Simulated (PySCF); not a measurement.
Lewis adducts of In(F)3. All species are isolated molecules in the gas phase. One relaxed conformer stands for each flexible species; it need not be the lowest. Strings in code marks are SMILES.

Computed with B3LYP-D3(BJ)/def2-TZVP // PBE0-D4/def2-SVP in PySCF. All candidates: neutral, multiplicity 1. B3LYP has the VWN-RPA correlation part, as in Gaussian. Delta-SCF ions had no search for a lower state. Excitations are Tamm–Dancoff values on a coarser integration grid. The basis has no diffuse functions, so Rydberg states are missing or too high.

```
Quantity                                  Result
--------------------------------------  --------
LUMO                                    -1.03 eV
vertical ionisation energy (Delta-SCF)   9.50 eV
S1 excitation (TDA)                      4.83 eV
```

Q: Say which member has these values.
A. [In(F)3(NH3)]
B. [In(F)3(H2O)]
C. [In(F)3(pyridine)]
D. `c1ccncc1`

A: D, `c1ccncc1`. The others give [In(F)3(H2O)]: -2.90 eV, 12.76 eV, 6.13 eV; [In(F)3(NH3)]: -2.23 eV, 12.23 eV, 6.34 eV; [In(F)3(pyridine)]: -2.62 eV, 10.81 eV, 5.60 eV
